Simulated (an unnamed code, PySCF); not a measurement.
Gas-phase reaction (SMILES): CC#N + 4 [H][H] (H2) → 2 C (CH4) + N (NH3); energy of full hydrogenation.

Each molecule is optimised on its own at B3LYP-D3(BJ)/def2-TZVP (unnamed code). Cores are frozen in the correlated levels unless marked. No spin-orbit coupling. No relativistic terms. CBS marks a two-point X^-3 extrapolation of the correlation energy; Hartree-Fock from the larger set. [CCSD(T)-MP2]/basis is that difference in the basis named. Thermal terms are rigid-rotor harmonic-oscillator values from B3LYP-D3(BJ) frequencies (PySCF) at 298.15 K and 1 atm. 1 Eh = 627.5095 kcal/mol.

| species | E, RI-MP2/CBS(aug-cc-pVTZ,aug-cc-pVQZ)+[CCSD(T)-MP2]/aug-cc-pVTZ (unnamed code) (Eh) | E, B3LYP-D3(BJ)/def2-TZVPD (unnamed code + dftd3) (Eh) | H - E (Eh) | G - E (Eh) |
|---|---|---|---|---|
| CC#N | -132.59397 | -132.81534 | 0.04977 | 0.02224 |
| [H][H] (H2) | -1.17524 | -1.17983 | 0.01336 | -0.00144 |
| C (CH4) | -40.46129 | -40.53958 | 0.04840 | 0.02728 |
| N (NH3) | -56.50756 | -56.58902 | 0.03799 | 0.01614 |

Problem. Work out ΔE and ΔH, ΔG, ΔS and the equilibrium constant at 298.15 K at the first level, then ΔH at the second.

Solution. 
1. ΔE = [2×(-40.46129) + (-56.50756)] - [(-132.59397) + 4×(-1.17524)] = -0.13521 Eh = -84.8 kcal/mol at RI-MP2/CBS(aug-cc-pVTZ,aug-cc-pVQZ)+[CCSD(T)-MP2]/aug-cc-pVTZ.
2. The terms H - E add up to 0.03158 Eh, so ΔH = (-0.13521 + (0.03158))×627.5095 = -65.0 kcal/mol.
3. The terms G - E add up to 0.05422 Eh, so ΔG = -50.8 kcal/mol, and ΔS = (0.03158 - (0.05422))×627509.5/298.15 = -47.6 cal/(mol K).
4. log10 K = -ΔG/(RT ln 10) = 37.2, with RT ln 10 = 1.3642 kcal/mol.
5. With ΔH and ΔS taken as constant, ΔG changes sign near ΔH/ΔS = 1370 K, a rough figure that leaves out heat capacities.
6. At B3LYP-D3(BJ)/def2-TZVPD the same steps give ΔE = -83.8 and ΔH = -64.0 kcal/mol, a shift of +1.0 from the first level.
7. Tabulated enthalpies of formation (CC#N 18.0 kcal/mol, G2/97 table; [H][H] (H2) 0.0 kcal/mol, zero by definition; C (CH4) -17.8 kcal/mol, ATcT 1.112; N (NH3) -10.9 kcal/mol, ATcT 1.112) give ΔH = -64.5, so the errors are -0.5 and +0.5 kcal/mol; the tables hold anharmonic motion, scalar relativity, which both levels lack, and core correlation, which the frozen-core level lacks. G2/97 and CRC values are older and not checked against later work.
